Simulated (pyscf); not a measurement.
H₂S + germylene (GeH₂) [singlet] + hydrogen chloride (HCl) → HS–GeH₃ + hydrogen chloride (HCl) (multi-bond step; singlet surface; H–S, Cl–H broken, Ge–S, Ge–H, Cl–H formed). Single points on ωB97X-D3(BJ)/def2-SVP structures (PySCF, gas phase). MP2 and CC: frozen core, UHF for open shells. ΔMP2 is the change of the MP2 total energy from the triple- to the quadruple-zeta basis. Energies in eV from the separated reactants.

```tsv
level	barrier	reaction energy
PBE/def2-TZVP	-1.20	-2.14
PBE0-D3(BJ)/def2-TZVP	-1.14	-2.30
M06-2X/def2-TZVP	[?]	-2.19
HF/def2-TZVP	0.37	-1.98
CCSD/def2-TZVPP	-0.41	-2.17
CCSD(T)/def2-TZVPP	-0.61	-2.22
CCSD(T)/def2-TZVPP + ΔMP2(QZVPP)	[?]	[?]
```

Q: What belongs in the gaps?

A: 
- M06-2X/def2-TZVP, barrier: -0.72
- CCSD(T)/def2-TZVPP + ΔMP2(QZVPP), barrier: -0.67
- CCSD(T)/def2-TZVPP + ΔMP2(QZVPP), reaction energy: -2.20

On the reactant side the descent ends in an adduct with a Ge–S contact, 1.14 eV under the separated species and 0.22 eV under the saddle at ωB97X-D3(BJ)/def2-TZVP. On the product side the descent ends in a complex (not fully relaxed), 0.21 eV under the separated species and 1.69 eV under the saddle at ωB97X-D3(BJ)/def2-TZVP. At every level in the table but HF the saddle geometry lies under the separated reactants, which points to a path from their complex (located at ωB97X-D3(BJ) alone). What is counted as formed (Ge–S) is already present as a longer contact in the reactant adduct; forming that adduct is a step of its own. At ωB97X-D3(BJ)/def2-TZVP the barrier from the zero used here is -0.92 eV. One saddle was located; it need not be the lowest between these sides. The CCSD(T) − MP2 part came from the unnamed code, without density fitting, on the same reference. The frozen core leaves the outer d or s,p core shells of the metals and heavy elements correlated in the MP2 and CC values, and def2-TZVPP describes them poorly, which can shift differences by a few kcal/mol. Elements up to Kr have no core potential and no relativistic terms here.
